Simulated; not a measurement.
Input file for the program: R-CCSD(T)/aug-cc-pVDZ on CH3F (SMILES CF) with ghost functions, monomers drawn apart or pushed together.

Input:
```yaml
crystal:
  periodic: [false, false, false]
  atoms:
    - {symbol: C, position_ang: [0.45189836, -0.31402769, 3.60877839]}
    - {symbol: F, position_ang: [-0.48378331, 0.62504944, 3.15006043]}
    - {symbol: H, position_ang: [-0.07974566, -1.06698540, 4.18932993]}
    - {symbol: H, position_ang: [0.93419792, -0.76298065, 2.74204070]}
    - {symbol: H, position_ang: [1.17780314, 0.20782897, 4.23133393]}
basis:
  gaussian:
    orbitals: aug-cc-pVDZ
    ghost_atoms:
      - {symbol: O, position_ang: [-0.12139854, -0.06330217, 0.58278213]}
      - {symbol: H, position_ang: [0.00780982, 0.63656445, -0.06439309]}
      - {symbol: H, position_ang: [-0.47988093, 0.37229124, 1.36722086]}
magnetization: {spin_polarized: false}
correlation: {method: ccsd_t, electrons: outside_noble_gas}
scf: {lower_state_search: off}
```

**Question.** Give the final energy of this run.

**Answer.** -139.4478 hartree (reference determinant -139.0575, T1 diagnostic 0.012).

**Question.** How many basis functions does it have, and what does it roughly cost on one machine?

**Answer.** 114 functions; roughly 8 core-seconds.
